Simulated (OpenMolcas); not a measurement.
# A workflow on the pair P2H3···H

Wanted: a single-point energy (HF/STO-3G), then a single-point energy (FCI/STO-3G) of the pair P2H3···H. 

The calculation is run with OpenMolcas 26.06.

3 further runs of the same task are left out: 1 for a known fault of the program, 2 set aside as unsound or not needed.

**1. Starting point**

The species is P2H4 (6 atoms), meant as a singlet with charge 0. The P2–H6 distance was set to 2.793 Å, away from the relaxed value.

Bond lengths: P1–P2 2.153 Å, P1–H3 1.396 Å, P1–H4 1.395 Å, P2–H5 1.396 Å. Angles: P1–P2–H5 94.0°, P2–P1–H3 93.7°, P2–P1–H4 93.8°, H3–P1–H4 92.1°.

**2. A single-point energy at HF/STO-3G (run 1)**

Contents of step1.inp:

```
>>> EXPORT MOLCAS_PRINT=2
&GATEWAY
BasLib
$CurrDir
Coord
6
angstrom
P       -0.439634      -1.551200      -0.847235
P        0.127056      -1.203260       1.200995
H       -1.794554      -1.312020      -0.608145
H       -0.598254      -2.925870      -0.667805
H        1.482736      -1.438450       0.967715
H        0.440080       1.549300       0.844850
Basis
STO-3G
Group
NoSym
&SEWARD
&SCF
PrOrbitals
1 1
```

The basis set STO-3G is read from a file made from the Basis Set Exchange's data (not shown).

On the command line:

```sh
export MOLCAS_MEM=1860
pymolcas step1.inp > step1.log
```

Standard output:

```text
--- Start Module: gateway ---

                                              &GATEWAY

                       available to each process: 1.9 GB of memory, 1 thread

 Basis Set     1 Label: P.STO-3G
 Basis set is read from library:.
 basistype.tbl is not found

 Basis Set     2 Label: H.STO-3G
 Basis set is read from library:.
 basistype.tbl is not found

++    Symmetry information:
      ---------------------

                    Character Table for C1

                             E
                    a        1  x, y, xy, Rz, z, xz, Ry, yz, Rx, I
--

++    Basis set information:
      ----------------------

      Basis set label: P.STO-3G.........

      Electronic valence basis set:
      ------------------
      Associated Effective Charge  15.000000 au
      Associated Actual Charge     15.000000 au
      Nuclear Model: Point charge

      Shell  nPrim  nBasis  Cartesian Spherical Contaminant
         s       9       3        X
         p       6       2        X

      Basis set label: H.STO-3G.........

      Electronic valence basis set:
      ------------------
      Associated Effective Charge   1.000000 au
      Associated Actual Charge      1.000000 au
      Nuclear Model: Point charge

      Shell  nPrim  nBasis  Cartesian Spherical Contaminant
         s       3       1        X
--

++    Molecular structure info:
      -------------------------

                    ************************************************
                    **** Cartesian Coordinates / bohr, angstrom ****
                    ************************************************

     Center  Label                x              y              z                     x              y              z
        1      P1              -0.830788      -2.931343      -1.601042             -0.439634      -1.551200      -0.847235
        2      P2               0.240101      -2.273832       2.269552              0.127056      -1.203260       1.200995
        3      H3              -3.391216      -2.479358      -1.149227             -1.794554      -1.312020      -0.608145
        4      H4              -1.130536      -5.529093      -1.261969             -0.598254      -2.925870      -0.667805
        5      H5               2.801965      -2.718277       1.828716              1.482736      -1.438450       0.967715
        6      H6               0.831631       2.927753       1.596535              0.440080       1.549300       0.844850

                    ***************************************
                    *    InterNuclear Distances / bohr    *
                    ***************************************

               1 P1            2 P2            3 H3            4 H4            5 H5            6 H6
    1 P1       0.000000
    2 P2       4.069474        0.000000
    3 H3       2.638980        4.991668        0.000000
    4 H4       2.636878        4.994698        3.797929        0.000000
    5 H5       5.000553        2.637236        6.876097        5.737385        0.000000
    6 H6       6.878746        5.278195        7.389756        9.139988        5.984461        0.000000

                    *******************************************
                    *    InterNuclear Distances / angstrom    *
                    *******************************************

               1 P1            2 P2            3 H3            4 H4            5 H5            6 H6
    1 P1       0.000000
    2 P2       2.153473        0.000000
    3 H3       1.396488        2.641477        0.000000
    4 H4       1.395376        2.643080        2.009777        0.000000
    5 H5       2.646179        1.395565        3.638674        3.036093        0.000000
    6 H6       3.640075        2.793100        3.910490        4.836673        3.166840        0.000000

                    **************************************
                    *    Valence Bond Angles / degree    *
                    **************************************
                          Atom centers                 Phi
                      3 H3       1 P1       4 H4        92.09
--

            Nuclear Potential Energy             87.37526171 au

--- Stop Module: gateway /rc=_RC_ALL_IS_WELL_ ---

--- Start Module: seward ---

                                              &SEWARD

                       available to each process: 1.9 GB of memory, 1 thread

               SEWARD will generate:
                  Multipole Moment integrals up to order  2
                  Kinetic Energy integrals
                  Nuclear Attraction integrals (point charge)
                  One-Electron Hamiltonian integrals
                  Velocity integrals
                  Orbital angular momentum around ( -0.2909  -2.5627   0.3293 )
                  Velocity quadrupole around ( -0.2909  -2.5627   0.3293 )
                  Two-Electron Repulsion integrals

                   Integrals are discarded if absolute value <: 1.00E-14
                   Integral cutoff threshold is set to       <: 1.00E-16

            Nuclear Potential Energy             87.37526171 au

      Basis set specifications :
      Symmetry species         a
      Basis functions           22

--- Stop Module: seward /rc=_RC_ALL_IS_WELL_ ---

--- Start Module: scf ---

                                                &SCF

                       available to each process: 1.9 GB of memory, 1 thread

++    Input section:
      --------------

      Header of the integral files:

      Cartesian coordinates in angstrom:
      -----------------------------------------------------
      No.  Label        X            Y            Z
      -----------------------------------------------------
       1   P1        -0.43963400  -1.55120000  -0.84723500
       2   P2         0.12705600  -1.20326000   1.20099500
       3   H3        -1.79455400  -1.31202000  -0.60814500
       4   H4        -0.59825400  -2.92587000  -0.66780500
       5   H5         1.48273600  -1.43845000   0.96771500
       6   H6         0.44008000   1.54930000   0.84485000
      -----------------------------------------------------
      Nuclear repulsion energy =   87.37526171
--

++    Orbital specifications:
      -----------------------

      Symmetry species               1
                                     a
      Frozen orbitals                0
      Occupied orbitals             17
      Secondary orbitals             5
      Deleted orbitals               0
      Total number of orbitals      22
      Number of basis functions     22
--

      Molecular charge                           0.000

++    Optimization specifications:
      ----------------------------

      SCF Algorithm: Conventional
      Minimized density differences are used
      Number of density matrices in core                 5
      Maximum number of NDDO SCF iterations            400
      Maximum number of HF SCF iterations              400
      Threshold for SCF energy change             1.00E-09
      Threshold for density matrix                1.00E-04
      Threshold for Fock matrix                   1.50E-04
      Threshold for linear dependence             1.00E-09
      Threshold at which DIIS is turned on        1.50E-01
      Maximum depth in the DIIS procedure                5
      Maximum depth in the BFGS Hessian update          30
      Threshold at which QNR/C2DIIS is turned on  7.50E-02
      Threshold for Norm(delta) (QNR/C2DIIS)      1.00E-03
      All orbitals punched on: SCFORB
--

      Input vectors read from INPORB
      Orbital file label: *Guess orbitals

++ Convergence information
                                   SCF        iterations: Energy and convergence statistics

Iter     Tot. SCF        One-elec.       Two-elec.     Energy      Max Dij or  Max Fij      DNorm      TNorm      AccCon     Time
         Energy          Energy          Energy        Change      Delta Norm                                                in Sec.
   1  -675.621393327 -1109.219424466   346.222769433   0.00E+00    9.20E-01*   1.92E-01*    9.22E+00   9.92E+01   None         0.
   2  -675.635686101 -1120.617142799   357.606194992  -1.43E-02*   1.21E-01*   9.06E-02*    3.04E+00   1.01E+02   EDIIS        0.
   3  -675.846086807 -1112.807346227   349.585997714  -2.10E-01*   3.91E-02*   2.50E-02*    1.07E+00   9.97E+01   c2DIIS       0.
   4  -675.861221945 -1114.078931373   350.842447721  -1.51E-02*   3.32E-02*   8.24E-03*    1.20E-01   9.99E+01   QNRc2DIIS    0.
   5  -675.861573680 -1114.486998892   351.250163505  -3.52E-04*   1.54E-02*   6.87E-03*    3.67E-02   9.99E+01   QNRc2DIIS    0.
   6  -675.861927194 -1114.315455204   351.078266303  -3.54E-04*   1.25E-02*   2.09E-03*    1.79E-02   9.99E+01   QNRc2DIIS    0.
   7  -675.861994828 -1114.278308458   351.041051924  -6.76E-05*   2.94E-03*   2.98E-04*    1.47E-02   9.99E+01   QNRc2DIIS    0.
   8  -675.861998604 -1114.284752638   351.047492328  -3.78E-06*   3.03E-04    6.72E-05     3.30E-03   9.99E+01   QNRc2DIIS    0.
   9  -675.861998691 -1114.283715423   351.046455026  -8.74E-08*   9.64E-05    2.52E-05     6.82E-04   9.99E+01   QNRc2DIIS    0.
  10  -675.861998699 -1114.283821790   351.046561384  -7.94E-09*   2.31E-05    5.60E-06     1.65E-04   9.99E+01   QNRc2DIIS    0.
  11  -675.861998700 -1114.283818720   351.046558314  -4.75E-10    4.65E-06    9.24E-07     3.15E-05   9.99E+01   QNRc2DIIS    0.

       Convergence after  11 Iterations
--

 *****************************************************************************************************************************
 *                                             SCF/KS-DFT Program, Final results                                             *
 *                                                       Final Results                                                       *
 *****************************************************************************************************************************

::    Total SCF energy                               -675.8619986997
      One-electron energy                           -1114.2838187205
      Two-electron energy                             351.0465583142
      Nuclear repulsion energy                         87.3752617066
      Kinetic energy (interpolated)                   667.9488108850
      Virial theorem                                    1.0118469974
      Total spin, S(S+1)                                0.0000000000
      Total spin, S                                     0.0000000000
      Max non-diagonal density matrix element           0.0000057632
      Max non-diagonal Fock matrix element              0.0000005431

      All orbitals with orbital energies smaller than  E(LUMO)+0.5 are printed

++    Molecular orbitals:
      -------------------

      Title: SCF orbitals

      Molecular orbitals for symmetry species 1: a

          Orbital            1         2         3         4         5         6         7         8         9        10
          Energy          -78.9350  -78.9272   -7.2549   -7.2524   -5.0784   -5.0774   -5.0757   -5.0744   -5.0738   -5.0725
          Occ. No.          2.0000    2.0000    2.0000    2.0000    2.0000    2.0000    2.0000    2.0000    2.0000    2.0000

          Orbital           11        12        13        14        15        16        17        18        19        20
          Energy           -0.8640   -0.7034   -0.4810   -0.4097   -0.3757   -0.2700   -0.1699    0.1072    0.3690    0.4632
          Occ. No.          2.0000    2.0000    2.0000    2.0000    2.0000    2.0000    2.0000    0.0000    0.0000    0.0000

          Orbital           21        22
          Energy            0.5196    0.5783
          Occ. No.          0.0000    0.0000

--

++    Molecular charges:
      ------------------

      Mulliken charges per centre and basis function type
      ---------------------------------------------------

                P1      P2      H3      H4      H5      H6
      1s       5.7262  5.8242  1.1100  1.1100  1.1132  1.1740
      2px      2.9657  2.9372  0.0000  0.0000  0.0000  0.0000
      2pz      3.1720  3.1383  0.0000  0.0000  0.0000  0.0000
      2py      2.8921  2.8371  0.0000  0.0000  0.0000  0.0000
      Total   14.7560 14.7367  1.1100  1.1100  1.1132  1.1740

      N-E      0.2440  0.2633 -0.1100 -0.1100 -0.1132 -0.1740

      Total electronic charge=   34.000000

      Total            charge=   -0.000000
--

++    Molecular properties:
      ---------------------

      Charge (e):
                      =   -0.0000
      Dipole Moment (debye):
      Origin of the operator (angstrom)=   -0.1539   -1.3561    0.1743
                   X= -2.2664E-01               Y= -2.2134E+00               Z= -6.3682E-02           Total=  2.2259E+00
      Quadrupole Moment (debye*angstrom):
      Origin of the operator (angstrom)=   -0.1539   -1.3561    0.1743
                  XX= -2.5291E+01              XY= -1.1316E+00              XZ=  7.3533E-01              YY= -3.0197E+01
                  YZ= -1.1814E+00              ZZ= -2.8012E+01
      In traceless form (debye*angstrom)
                  XX=  3.8137E+00              XY= -1.6974E+00              XZ=  1.1030E+00              YY= -3.5455E+00
                  YZ= -1.7722E+00              ZZ= -2.6814E-01
--

--- Stop Module: scf /rc=_RC_ALL_IS_WELL_ ---

.##################.
.# Happy landing! #.
.##################.

    Timing: Wall=1.45 User=1.07 System=0.36
```

It took 1.7 s on 1 thread of Arm Neoverse V1, shared host; peak memory 0.37 GiB.

[end of part 1 of 2]
